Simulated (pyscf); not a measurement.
# Four-centre exchange: O=Cr(=O)(Cl)–Cl + NH₃ -> H₂N–Cr(=O)(=O)–Cl + HCl

Gas phase, singlet surface, charge 0. Bonds broken: Cr2–Cl4, N6–H7. Bonds formed: Cr2–N6, Cl4–H7. Single points on ωB97X-D3(BJ)/def2-SVP structures (PySCF, gas phase).

Transition state (Å):

```xyz
9

O      0.8619     1.8341     0.1587
Cr     0.2334     0.4823    -0.1533
O      1.2674    -0.5756     0.1674
Cl    -1.6808    -1.6493    -0.4174
Cl    -0.1509     0.6541    -2.2449
N     -1.0899     0.4416     1.2504
H     -1.7110    -0.5929     0.5973
H     -0.7017     0.1036     2.1339
H     -1.5057     1.3619     1.4106
```

One imaginary mode, 843i cm⁻¹; descent along it reached the two sides named, in the forms told below.

| bond | change | reactant side (Å) | saddle | product side |
|---|---|---|---|---|
| Cr2–Cl4 | breaks | 2.256 | 2.9 | 3.7 |
| N6–H7 | breaks | 1.021 | 1.372 | 3.1 |
| Cr2–N6 | forms | 2.137 | 1.930 | 1.745 |
| Cl4–H7 | forms | 2.7 | 1.465 | 1.293 |

Electronic energies relative to the separated reactants (eV):

```
level                   barrier  reaction energy  reverse barrier
----------------------  -------  ---------------  ---------------
ωB97X-D3(BJ)/def2-TZVP     0.88            +0.31             0.57
PBE/def2-TZVP              0.81            +0.33             0.49
r²SCAN/def2-TZVP           0.82            +0.33             0.49
B3LYP-D3(BJ)/def2-TZVP     0.87            +0.29             0.58
PBE0-D3(BJ)/def2-TZVP      0.80            +0.29             0.52
M06-2X/def2-TZVP           0.87            +0.24             0.63
ωB97M-D3(BJ)/def2-TZVP     0.90            +0.23             0.66
HF/def2-TZVP               1.53            +0.24             1.29
```

With ωB97M-D3(BJ)/def2-TZVP energies and thermal terms (ideal gas, 1 atm, RRHO with modes under 100 cm⁻¹ raised to 100, one conformer, R ln 2 for chiral ones without a mode under 150 cm⁻¹), in eV:

```json
[
 {"T (K)": "298", "ΔH‡": "0.78", "ΔG‡": "1.23", "ΔH": "+0.15", "ΔG": "+0.16"},
 {"T (K)": "600", "ΔH‡": "0.80", "ΔG‡": "1.68", "ΔH": "+0.18", "ΔG": "+0.16"},
 {"T (K)": "900", "ΔH‡": "0.84", "ΔG‡": "2.11", "ΔH": "+0.20", "ΔG": "+0.15"},
 {"T (K)": "1200", "ΔH‡": "0.88", "ΔG‡": "2.52", "ΔH": "+0.23", "ΔG": "+0.12"}
]
```

On the reactant side the descent ends in an adduct with a Cr–N contact, 0.51 eV under the separated species and 1.39 eV under the saddle at ωB97X-D3(BJ)/def2-TZVP. On the product side the descent ends in a complex (not fully relaxed), 0.22 eV under the separated species and 0.79 eV under the saddle at ωB97X-D3(BJ)/def2-TZVP. What is counted as formed (Cr–N) is already present as a longer contact in the reactant adduct; forming that adduct is a step of its own. This is the saddle that the search found; another between the same sides may lie lower.
